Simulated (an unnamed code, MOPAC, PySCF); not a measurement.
Dimer: CH2O (SMILES C=O) (first 4 atoms) with CH2O (SMILES C=O); geometry from B3LYP-D3(BJ)/def2-TZVP, rigid monomers moved along the line of their centres of mass till C1···O6 is 3.75 Å.
(charge 0, multiplicity 1):
```json
[
 {"atom": "C", "x (Å)": "0.4344", "y (Å)": "-0.1544", "z (Å)": "-0.1398"},
 {"atom": "O", "x (Å)": "-0.1445", "y (Å)": "0.8975", "z (Å)": "-0.2220"},
 {"atom": "H", "x (Å)": "-0.1003", "y (Å)": "-1.1209", "z (Å)": "-0.1396"},
 {"atom": "H", "x (Å)": "1.5356", "y (Å)": "-0.2159", "z (Å)": "-0.0809"},
 {"atom": "C", "x (Å)": "-0.0506", "y (Å)": "0.4769", "z (Å)": "3.9285"},
 {"atom": "O", "x (Å)": "0.5161", "y (Å)": "-0.5297", "z (Å)": "3.5942"},
 {"atom": "H", "x (Å)": "-0.2146", "y (Å)": "0.7163", "z (Å)": "4.9948"},
 {"atom": "H", "x (Å)": "-0.4287", "y (Å)": "1.2007", "z (Å)": "3.1850"}
]
```

Interaction energies are E(AB) − E(A) − E(B) at the monomers' geometry in the complex; basis-set methods are counterpoise corrected. Rows marked so take none.

Correlated levels freeze the cores. Rows in 6-311+G**, 6-31G* carry no dispersion term and start afresh at each structure (6-31G* with six Cartesian d functions). The state reached by AM1, PM3 isn't checked.

Codes used: unnamed code (Gaussian basis) for Hartree–Fock, density functionals and correlated methods; MOPAC for AM1, PM3 (differences of heats of formation); PySCF for 6-311+G** rows, 6-31G* rows, the dispersion terms. Values without a source in brackets are computed.

```
level                              interaction energy (kcal/mol)
---------------------------------  -----------------------------
AM1                                                        -0.87
PM3                                                        -0.86
HF/aug-cc-pVTZ                                             -2.01
B3LYP/6-311+G** (no counterpoise)                          -1.58
B3LYP/def2-TZVPPD                                          -1.43
B3LYP-D4/def2-TZVPPD                                       -2.04
M06-2X/6-31G* (no counterpoise)                            -2.09
wB97M-V/def2-TZVPPD                                        -2.04
MP2/aug-cc-pVTZ                                                ?
```

Question: Some entries are withheld; supply them.

Answer: 
- MP2/aug-cc-pVTZ, interaction energy (kcal/mol): -1.91

The unnamed code is a program for electronic structure.
